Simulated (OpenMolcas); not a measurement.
**CH (SMILES [CH]): levels of theory compared**

Wanted: a comparison of 3 runs (UB3LYP/6-31G*, UPBE/6-31G*, UPBE0/6-31G*) of CH. 

The calculation is run with OpenMolcas 26.06.

### Step 1. The molecule

CH: 2 atoms, total charge 0, spin state doublet. As SMILES, `[CH]`. The C1–H2 distance was set to 1.403 Å, away from the relaxed value.

Bond lengths: C1–H2 1.403 Å.

### Step 2. The energy at UB3LYP/6-31G(d) (spherical functions) (run 1)

run.input reads:

```
* CH Kohn-Sham DFT
>>> EXPORT MOLCAS_PRINT=2

&GATEWAY
 BASLIB=$CurrDir
 COORD
 2
 bohr
 C      0.00000000     0.00000000    -0.53800503
 H      0.00000000     0.00000000     2.11346970
 BASIS=6-31Gs
 GROUP=NoSym

&SEWARD
 GRIDINPUT
 Grid=UltraFine
 End of Grid

&SCF
 UHF
 SPIN=2
 KSDFT=B3LYP
 THRESHOLDS=1e-10 1e-07 1e-07 1e-05
 PRORBITALS=1 1
```

The basis set 6-31G* is read from a file made from the Basis Set Exchange's data (not shown).

Command:

```sh
$ export MOLCAS_MEM=1860
$ pymolcas run.input > run.log
```

Log:

```text
--- Start Module: gateway ---
[...]
--- Stop Module: gateway /rc=_RC_ALL_IS_WELL_ ---
--- Start Module: seward ---
[...]
      Basis functions           16
--- Stop Module: seward /rc=_RC_ALL_IS_WELL_ ---
--- Start Module: scf ---
[...]
       Convergence after  11 Iterations
[...]
::    Total KS-DFT energy                             -38.4555699754
[...]
      Total spin, S                                     0.5015452721
[...]
      Total electronic charge=    7.000000
      Total            charge=   -0.000000
[...]
      Dipole Moment (debye):
      Origin of the operator (angstrom)=    0.0000    0.0000   -0.1760
                   X= -2.7321E-16               Y=  9.1429E-16               Z=  7.8852E-01           Total=  7.8852E-01
      Quadrupole Moment (debye*angstrom):
[...]
--- Stop Module: scf /rc=_RC_ALL_IS_WELL_ ---
[...]
```

It took 3.9 s on 1 thread of Arm Neoverse V1, shared host; peak memory 0.37 GiB.

### Step 3. A single-point energy at UPBE/6-31G(d) (spherical functions) (run 2)

run.inp reads:

```
&GATEWAY
BASLIB=$CurrDir
COORD
2
bohr
C      0.00000000     0.00000000    -0.53800503
H      0.00000000     0.00000000     2.11346970
BASIS=6-31Gs
GROUP=NoSym
&SEWARD
GRIDINPUT
Grid=UltraFine
End of Grid
&SCF
UHF
SPIN=2
KSDFT=PBE
THRESHOLDS=1e-10 1e-07 1e-07 1e-05
PRORBITALS=1 1
```

The basis set 6-31G* is read from a file made from the Basis Set Exchange's data (not shown).

Command:

```sh
$ export MOLCAS_MEM=1860
$ pymolcas run.inp > run.log
```

Log:

```text
--- Start Module: gateway ---
[...]
--- Stop Module: gateway /rc=_RC_ALL_IS_WELL_ ---
--- Start Module: seward ---
[...]
      Basis functions           16
--- Stop Module: seward /rc=_RC_ALL_IS_WELL_ ---
--- Start Module: scf ---
[...]
       Convergence after  11 Iterations
[...]
::    Total KS-DFT energy                             -38.3921178360
[...]
      Total spin, S                                     0.5012961799
[...]
      Total electronic charge=    7.000000
      Total            charge=   -0.000000
[...]
      Dipole Moment (debye):
      Origin of the operator (angstrom)=    0.0000    0.0000   -0.1760
                   X= -7.7234E-16               Y=  1.3378E-15               Z=  7.7129E-01           Total=  7.7129E-01
      Quadrupole Moment (debye*angstrom):
[...]
--- Stop Module: scf /rc=_RC_ALL_IS_WELL_ ---
[...]
```

It took 3.6 s on 1 thread of Arm Neoverse V1, shared host; peak memory 0.37 GiB.

### Step 4. A single-point energy at UPBE0/6-31G(d) (spherical functions) (run 3)

run.inp reads:

```
&GATEWAY
 BasLib=$CurrDir
 Coord
 2
 bohr
 C      0.00000000     0.00000000    -0.53800503
 H      0.00000000     0.00000000     2.11346970
 Basis=6-31Gs
 Group=NoSym

&SEWARD
 GridInput
 Grid=UltraFine
 End of Grid

&SCF
 UHF
 Spin=2
 KSDFT=PBE0
 Thresholds=1e-10 1e-07 1e-07 1e-05
 PrOrbitals=1 1
```

The basis set 6-31G* is read from a file made from the Basis Set Exchange's data (not shown).

Command:

```sh
$ export MOLCAS_MEM=1860
$ pymolcas run.inp > run.log
```

Log:

```text
--- Start Module: gateway ---
[...]
--- Stop Module: gateway /rc=_RC_ALL_IS_WELL_ ---
--- Start Module: seward ---
[...]
      Basis functions           16
--- Stop Module: seward /rc=_RC_ALL_IS_WELL_ ---
--- Start Module: scf ---
[...]
       Convergence after  11 Iterations
[...]
::    Total KS-DFT energy                             -38.3974436504
[...]
      Total spin, S                                     0.5017019741
[...]
      Total electronic charge=    7.000000
      Total            charge=   -0.000000
[...]
      Dipole Moment (debye):
      Origin of the operator (angstrom)=    0.0000    0.0000   -0.1760
                   X=  5.5377E-17               Y= -4.7899E-17               Z=  8.3378E-01           Total=  8.3378E-01
      Quadrupole Moment (debye*angstrom):
[...]
--- Stop Module: scf /rc=_RC_ALL_IS_WELL_ ---
[...]
```

It took 3.6 s on 1 thread of Arm Neoverse V1, shared host; peak memory 0.37 GiB.

### Step 5. All runs side by side

```
run                                level  energy (Eh)  dipole moment (D)  HOMO energy (eV)  LUMO energy (eV)  wall time
  1  UB3LYP/6-31G* (spherical functions)   -38.455570               0.79             -6.92             -3.79      3.9 s
  2    UPBE/6-31G* (spherical functions)   -38.392118               0.77             -5.58             -5.03      3.6 s
  3   UPBE0/6-31G* (spherical functions)   -38.397444               0.83             -7.28             -3.57      3.6 s
```

### Step 6. Summary of results

| quantity | value |
| --- | --- |
| run 3: total energy | -38.39744 Eh |
| run 3: dipole moment | 0.83 D |
| run 3: HOMO energy (highest over α and β) | -7.28 eV |
| run 3: LUMO energy (lowest over α and β) | -3.57 eV |
| run 3: ⟨S²⟩ | 0.753 |

What this shows: The dipole moment runs from 0.77 D (UPBE/6-31G*) to 0.83 D (UPBE0/6-31G*). Totals of different functionals can't be ranked against each other. All runs together took 11 s, the longest 3.9 s.
